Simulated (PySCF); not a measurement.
Molecule: `CC(=O)C#N`, C$_{3}$H$_{3}$NO.

Cartesian coordinates in Å; atom numbers follow the order of the lines, from 1:
```xyz
8

C    -0.9464    0.0713    0.1410
C     0.4789    0.4864   -0.0470
O     0.8834    1.6172   -0.0293
C     1.4320   -0.6283   -0.2697
N     2.1801   -1.4945   -0.4444
H    -1.0304   -0.5825    1.0240
H    -1.2857   -0.5176   -0.7259
H    -1.5735    0.9623    0.2677
```

Geometry PBE0-D3(BJ)/def2-SVP throughout; GIAO in PySCF 2.14.0 with density-fitted response routines, gas phase, one conformer, non-relativistic; equivalent atoms averaged; basis pcSseg-2.

For orientation, WP04 gives these absolute shieldings σ: C2 -12.9, C4 55.1, C1 137.3, O3 -366.8, N5 -53.1, H6/H7/H8 29.23 ppm.

A run gave: C2 -8.3, C4 58.2, C1 139.2, O3 -373.7, N5 -45.0, H6/H7/H8 28.98 ppm (absolute shieldings σ).

Question: Which functional was used in that run?
A. KT2
B. BLYP
C. PBE0
D. wB97X-D

Answer: B. C1 tells them apart best: BLYP gives 139.2, wB97X-D gives 149.3, KT2 gives 148.2, PBE0 gives 149.1 ppm.

Run times: 5 timed runs behind this (inputs of 8 atoms) needed 15 to 25 s of wall time each (median 23 s), on one thread of Arm Neoverse V1 (where recorded). Some hosts were shared, so the times are rough.
